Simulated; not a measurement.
Input for the program: R-CCSD(T)/aug-cc-pV(D+d)Z on SiH4 (SMILES [SiH4]) with ghost functions, monomers drawn apart or pushed together. Files ending in .json are basis or fitting sets from the Basis Set Exchange.

Input:
```yaml
crystal:
  periodic: [false, false, false]
  atoms:
    - {symbol: Si, position_ang: [0.01753434, -0.16762224, -0.10150452]}
    - {symbol: H, position_ang: [1.06879216, 0.87345654, -0.08739598]}
    - {symbol: H, position_ang: [-1.07625700, 0.22539958, 0.81558087]}
    - {symbol: H, position_ang: [0.58978556, -1.45799786, 0.34195421]}
    - {symbol: H, position_ang: [-0.52126322, -0.30918478, -1.47336801]}
basis:
  gaussian:
    orbitals: aug-cc-pV_D+d_Z.json
    ghost_atoms:
      - {symbol: Si, position_ang: [-0.04484287, 0.43435105, 7.10520191]}
      - {symbol: H, position_ang: [-0.85117889, -0.78211477, 6.86219494]}
      - {symbol: H, position_ang: [1.09045829, 0.46830998, 6.15557751]}
      - {symbol: H, position_ang: [0.47658493, 0.41504316, 8.49087257]}
      - {symbol: H, position_ang: [-0.88569785, 1.63599132, 6.90911391]}
magnetization: {spin_polarized: false}
correlation: {method: ccsd_t, electrons: outside_noble_gas}
scf: {lower_state_search: off}
```

Program output:

```
WARN dft: RAYON_NUM_THREADS=1 ignored (pool sized by the plan → 1); use --threads N
Functional definition: HF
these checks for a lower state are left out or cut short: stability, starts, cluster_reference, orbital_swaps, neighbouring_geometries, increment
integrals: 0.27 GiB planned
1187 factors; integrals over basis functions are off by at most 1.5e-3 eV
mean field: 0.26 GiB planned
mean field evaluation 1: about -7924.6878 eV, gradient 9.7e0 eV
mean field evaluation 2: about -7924.6870 eV, gradient 9.7e0 eV
mean field evaluation 4: about -7925.3248 eV, gradient 3.2e-1 eV
mean field evaluation 8: about -7925.3254 eV, gradient 1.5e-5 eV
mean field -7925.32543548 eV, -291.2503377754 hartree, gradient 7.6e-7 eV, S^2 0.000000; 0 other end points of the search recorded, 0 dependent functions left out
5 core orbitals not correlated
reference -7925.32543548 eV, -291.2503377754 hartree; 4, 4 occupied and 127, 127 virtual orbitals, 1187 factors
second order -3.30637045 eV of doubles, -0.00000000 eV of singles
coupled cluster: 0.73 GiB planned
cycle   1  -3.94756829 eV  change   -6.4e-1 eV  update   5.6e-2
cycle   2  -4.17240031 eV  change   -2.2e-1 eV  update   1.9e-2
cycle   3  -4.17633636 eV  change   -3.9e-3 eV  update   4.2e-3
cycle   4  -4.17521047 eV  change    1.1e-3 eV  update   1.4e-3
cycle   5  -4.17501523 eV  change    2.0e-4 eV  update   4.0e-4
cycle   6  -4.17497056 eV  change    4.5e-5 eV  update   8.0e-5
cycle   7  -4.17497713 eV  change   -6.6e-6 eV  update   2.0e-5
cycle   8  -4.17498175 eV  change   -4.6e-6 eV  update   4.9e-6
perturbative correction -0.07874404 eV, -0.0028937900 hartree
Total energy: -7929.57916128 eV, -291.4066593151 hartree
Checks for a lower state left out: stability, starts, cluster_reference, orbital_swaps, neighbouring_geometries, increment
```

The calculation finished and met its thresholds.

Cost: around 8 core-seconds (rough).
